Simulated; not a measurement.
Reaction: C2H6S (ethanethiol, SMILES CCS) → C2H5S (SMILES CC[S], doublet) + H (doublet) (the H-S bond breaks)
Each species at its own B3LYP-D3(BJ)/def2-TZVP minimum, one conformer.

Quantity: bond dissociation energy (0 K, harmonic B3LYP-D3(BJ) zero-point energies), in kcal/mol. UHF or UKS for unpaired electrons; spin-orbit terms are left out. CBS(X,Y): correlation extrapolated as X^-3, Hartree-Fock from the larger set. A bracket is a step between two methods taken in the basis named. The functionals are non-relativistic, so their misses hold any scalar relativity. Double hybrids freeze cores in their MP2 part. '+ core + X2C': CCSD(T) terms for core correlation (cc-pwCVTZ, 1s frozen past Ne) and scalar relativity (cc-pVTZ-DK). Where a partner has so few electrons that a lower coupled-cluster level is exact, that level stands in.

CCSD(T)/CBS(cc-pV(T+d)Z,cc-pV(Q+d)Z) + [CCSDT(Q) - CCSD(T)]/cc-pV(D+d)Z + core + X2C gives 85.8 kcal/mol.

Problem. What does PBE/def2-TZVPD give here, and how do the other levels compare?

Solution. PBE gives 81.7 kcal/mol, 4.1 kcal/mol below it. Differences of the others: B3LYP/def2-TZVPD -3.5; wB97M-V/def2-TZVPD -0.9; B2PLYP/def2-TZVPD -3.7; CCSD(T)/CBS(cc-pV(T+d)Z,cc-pV(Q+d)Z) + core + X2C 0.0 kcal/mol. Nearer than PBE: B3LYP/def2-TZVPD, wB97M-V/def2-TZVPD, B2PLYP/def2-TZVPD, CCSD(T)/CBS(cc-pV(T+d)Z,cc-pV(Q+d)Z) + core + X2C.
